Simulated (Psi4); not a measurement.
# UB3LYP/6-31G(d) (Cartesian functions) run of C2H7Si (SMILES C[SiH]C)

Aim: the vertical ionisation energy of C2H7Si at UB3LYP/6-31G* (Cartesian functions), from 2 runs. 

The results are computed with Psi4 1.11.

1 further run of the same task is left out (set aside as unsound or not needed).

### Step 1. The system as given

The species is C2H7Si (10 atoms), meant as a doublet with charge 0. SMILES: `C[SiH]C`. The coordinates come from a PBE0-D4/def2-TZVP relaxation.

Bond lengths: C1–Si2 1.877 Å, Si2–C3 1.877 Å, C1–H4 1.095 Å, C1–H5 1.092 Å, C1–H6 1.092 Å, Si2–H7 1.495 Å, C3–H8 1.092 Å, C3–H9 1.092 Å, C3–H10 1.095 Å. Some angles: C1–Si2–C3 111.8°, C1–Si2–H7 110.2°, C3–Si2–H7 110.2°, Si2–C1–H4 110.5°, Si2–C1–H5 111.1°, Si2–C1–H6 111.0°, Si2–C3–H8 111.0°, Si2–C3–H9 111.1°, Si2–C3–H10 110.5°, H4–C1–H5 108.0°.

### Step 2. Energy and gradient at UB3LYP/6-31G(d) (Cartesian functions)

job.py reads:

```python
import psi4

psi4.set_memory('1600 MB')
psi4.set_num_threads(1)
psi4.set_output_file('c2h7si.out', False)

mol = psi4.geometry("""
0 2
C     -2.01312524     1.37761034    -1.65577803
Si     1.09509629     1.27821075     0.04969980
C      1.40784596    -1.63140056     2.05375435
H     -2.21797155    -0.27155364    -2.88939124
H     -2.16449230     3.07137187    -2.82419569
H     -3.58877888     1.37553165    -0.32200933
H      3.22595147     1.42107405    -1.79939722
H     -0.08220309    -1.71020214     3.48049758
H      3.22784119    -1.67165173     3.02469564
H      1.26668342    -3.33536661     0.88741539
units bohr
symmetry c1
no_reorient
no_com
""")

options = {'basis': '6-31G*', 'reference': 'uks', 'puream': False, 'e_convergence': 1e-09, 'd_convergence': 1e-08, 'scf_type': 'pk', 'dft_radial_points': 99, 'dft_spherical_points': 590, 'maxiter': 100}
psi4.set_options(options)

energy_value, wavefunction = psi4.gradient('b3lyp', return_wfn=True)
psi4.oeprop(wavefunction, 'MAYER_INDICES', 'QUADRUPOLE', 'LOWDIN_CHARGES', title='B3LYP')
print('gradient / Eh bohr^-1')
print(energy_value.np.round(6))
print(f'energy = {wavefunction.energy():.10f} Eh')
for k, v in sorted(psi4.core.scalar_variables().items()):
    print(f'{k:45s} {v:18.10f}')
```

Started as:

```
$ python job.py
```

c2h7si.out:

```text
[...]
  Running in c1 symmetry.
[...]
  Nuclear repulsion =  105.428084918685201
[...]
  Multiplicity = 2
[...]
  Nalpha       = 17
  Nbeta        = 16
[...]
    Number of basis functions: 63
[...]
   @UKS iter   1:  -369.51631691329447   -2.75418e-01   1.33802e-02 ADIIS/DIIS
[...]
   @UKS iter  12:  -369.88447504177947   -2.21689e-12   7.29169e-09 DIIS
[...]
   @S^2 Observed:                7.511843970E-01
[...]
    Orbital Energies [Eh]
    ---------------------
    Alpha Occupied:
       1A    -66.118354     2A    -10.168842     3A    -10.168835
       4A     -5.268084     5A     -3.630407     6A     -3.625197
       7A     -3.624680     8A     -0.708283     9A     -0.683822
      10A     -0.481099    11A     -0.414463    12A     -0.412767
      13A     -0.397261    14A     -0.396288    15A     -0.319971
      16A     -0.311739    17A     -0.186732
    Alpha Virtual:
      18A      0.057129    19A      0.067550    20A      0.114915
      21A      0.127354    22A      0.142240    23A      0.155985
      24A      0.163438    25A      0.174161    26A      0.182730
[...]
  @UKS Final Energy:  -369.88447504177947
   => Energetics <=
    Nuclear Repulsion Energy =            105.4280849186852009
    One-Electron Energy =                -717.2002405565974641
    Two-Electron Energy =                 269.6448844216189968
    DFT Exchange-Correlation Energy =     -27.7572038254861404
    Empirical Dispersion Energy =           0.0000000000000000
    VV10 Nonlocal Energy =                  0.0000000000000000
    Total Energy =                       -369.8844750417794671
[...]
  -Total Gradient:
     Atom            X                  Y                   Z
    ------   -----------------  -----------------  -----------------
       1        0.002958129885    -0.000303115503     0.001951204891
       2       -0.004548608123    -0.005919162925    -0.000621710624
       3       -0.000622485295     0.002894017678    -0.001974683782
       4        0.000910466046     0.001517749480     0.001569836931
       5        0.000816225989    -0.001603417074     0.001402965569
       6        0.001975272060    -0.000103562480    -0.000839940860
       7       -0.000966501073     0.000035558993     0.000922284553
       8        0.001167346913     0.000588135028    -0.001663181481
       9       -0.001740382206     0.000627862713    -0.001360414268
      10        0.000046838326     0.002263392992     0.000614992213
[...]
 Multipole Moments:
 ------------------------------------------------------------------------------------
     Multipole            Electronic (a.u.)      Nuclear  (a.u.)        Total (a.u.)
 ------------------------------------------------------------------------------------
 L = 1.  Multiply by 2.5417464519 to convert [e a0] to [Debye]
 Dipole X            :        -11.6139740           11.3667026           -0.2472714
 Dipole Y            :        -15.5094124           15.2514126           -0.2579997
 Dipole Z            :         -2.6225561            2.6412703            0.0187142
 Magnitude           :                                                    0.3578508
 L = 2.  Multiply by 1.3450342976 to convert [e a0^2] to [Debye ang]
 Quadrupole XX       :       -119.2266748           97.9182477          -21.3084271
 Quadrupole XY       :         26.0032497          -26.7016046           -0.6983550
[...]
```

On the terminal:

```text
gradient / Eh bohr^-1
[[ 2.958e-03 -3.030e-04  1.951e-03]
 [-4.549e-03 -5.919e-03 -6.220e-04]
 [-6.220e-04  2.894e-03 -1.975e-03]
 [ 9.100e-04  1.518e-03  1.570e-03]
 [ 8.160e-04 -1.603e-03  1.403e-03]
 [ 1.975e-03 -1.040e-04 -8.400e-04]
 [-9.670e-04  3.600e-05  9.220e-04]
 [ 1.167e-03  5.880e-04 -1.663e-03]
 [-1.740e-03  6.280e-04 -1.360e-03]
 [ 4.700e-05  2.263e-03  6.150e-04]]
energy = -369.8844750418 Eh
CURRENT ENERGY                                   -369.8844750418
CURRENT REFERENCE ENERGY                         -369.8844750418
DD SOLVATION ENERGY                                 0.0000000000
DFT FUNCTIONAL TOTAL ENERGY                      -369.8844750418
DFT TOTAL ENERGY                                 -369.8844750418
DFT VV10 ENERGY                                     0.0000000000
DFT XC ENERGY                                     -27.7572038255
GRID ELECTRONS ALPHA                               17.0000021638
GRID ELECTRONS BETA                                16.0000011867
GRID ELECTRONS TOTAL                               33.0000033504
NUCLEAR REPULSION ENERGY                          105.4280849187
ONE-ELECTRON ENERGY                              -717.2002405566
PCM POLARIZATION ENERGY                             0.0000000000
PE ENERGY                                           0.0000000000
SCF ITERATION ENERGY                             -369.8844750418
SCF ITERATIONS                                     12.0000000000
SCF TOTAL ENERGY                                 -369.8844750418
TWO-ELECTRON ENERGY                               269.6448844216
XC GRID RADIAL POINTS                              99.0000000000
XC GRID SPHERICAL POINTS                          590.0000000000
XC GRID TOTAL POINTS                           553990.0000000000
```

Run time: 19 s. Hardware: 1 thread of AMD EPYC 9R45 (Zen 5), shared host; peak memory 1.2 GiB.

### Step 3. The singlet cation: a single-point energy at B3LYP/6-31G(d) (Cartesian functions)

job.in reads:

```
memory 1600 mb

molecule molecule1 {
  1 1
  C     -1.065300     0.729000    -0.876200
  Si     0.579500     0.676400     0.026300
  C      0.745000    -0.863300     1.086800
  H     -1.173700    -0.143700    -1.529000
  H     -1.145400     1.625300    -1.494500
  H     -1.899100     0.727900    -0.170400
  H      1.707100     0.752000    -0.952200
  H     -0.043500    -0.905000     1.841800
  H      1.708100    -0.884600     1.600600
  H      0.670300    -1.765000     0.469600
  symmetry c1
}

set {
  basis                6-31G*
  puream               false
  e_convergence        1e-09
  d_convergence        1e-08
  scf_type             pk
  dft_radial_points    99
  dft_spherical_points 590
}

energy_value, wavefunction = energy("b3lyp", return_wfn=True)
oeprop(wavefunction, "LOWDIN_CHARGES", "QUADRUPOLE", "MAYER_INDICES")
```

Started as:

```
$ psi4 job.in job.out -n 1
```

job.out:

```text
[...]
  Running in c1 symmetry.
[...]
  Nuclear repulsion =  105.428084828156145
[...]
  Multiplicity = 1
[...]
  Nalpha       = 16
  Nbeta        = 16
[...]
    Number of basis functions: 63
[...]
   @RKS iter   1:  -369.27258785903911   -3.16885e-02   1.27282e-02 ADIIS/DIIS
[...]
   @RKS iter  11:  -369.60545522221338   -2.61480e-12   5.97930e-09 DIIS
[...]
    Orbital Energies [Eh]
    ---------------------
    Doubly Occupied:
       1A    -66.423593     2A    -10.388179     3A    -10.388172
       4A     -5.568016     5A     -3.932900     6A     -3.922993
       7A     -3.922393     8A     -0.928353     9A     -0.897198
      10A     -0.717506    11A     -0.626673    12A     -0.622221
      13A     -0.607111    14A     -0.602825    15A     -0.552152
      16A     -0.538910
[...]
  @RKS Final Energy:  -369.60545522221338
   => Energetics <=
    Nuclear Repulsion Energy =            105.4280848281561447
    One-Electron Energy =                -709.1186770436947882
    Two-Electron Energy =                 261.5923628108319576
    DFT Exchange-Correlation Energy =     -27.5072258175066757
    Empirical Dispersion Energy =           0.0000000000000000
    VV10 Nonlocal Energy =                  0.0000000000000000
    Total Energy =                       -369.6054552222133793
[...]
 Multipole Moments:
 ------------------------------------------------------------------------------------
     Multipole            Electronic (a.u.)      Nuclear  (a.u.)        Total (a.u.)
 ------------------------------------------------------------------------------------
 L = 1.  Multiply by 2.5417464519 to convert [e a0] to [Debye]
 Dipole X            :          1.6673963           -1.5123189            0.1550773
 Dipole Y            :          2.7830638           -2.4054871            0.3775767
 Dipole Z            :          0.7197393           -0.5565108            0.1632285
 Magnitude           :                                                    0.4396097
 L = 2.  Multiply by 1.3450342976 to convert [e a0^2] to [Debye ang]
 Quadrupole XX       :       -109.4468973           94.0723442          -15.3745531
 Quadrupole XY       :         31.6577249          -31.8446475           -0.1869226
[...]
```

Wall time 9.6 s (1 thread of AMD EPYC 9R45 (Zen 5), shared host); peak memory 1.2 GiB.

### Step 4. What came out

Level: UB3LYP/6-31G* (Cartesian functions).

| quantity | value |
| --- | --- |
| doublet C2H7Si: total energy | -369.88448 Eh |
| doublet C2H7Si: dipole moment | 0.91 D |
| doublet C2H7Si: HOMO energy (highest over α and β) | -5.08 eV |
| doublet C2H7Si: LUMO energy (lowest over α and β) | -1.97 eV |
| doublet C2H7Si: ⟨S²⟩ | 0.751 |
| doublet C2H7Si: largest force on an atom | 0.385 eV/Å |
| singlet cation: total energy | -369.60546 Eh |
| singlet cation: HOMO energy | -14.66 eV |
| singlet cation: LUMO energy | -9.94 eV |
| singlet cation: HOMO–LUMO gap | 4.73 eV |
| vertical ionisation energy (to the singlet cation) | 7.593 eV |

What this shows: Removing an electron at fixed nuclei costs 7.59 eV (175 kcal/mol). The largest force (doublet C2H7Si) is 0.39 eV/Å: the shape isn't a stationary point for this species at this level. 
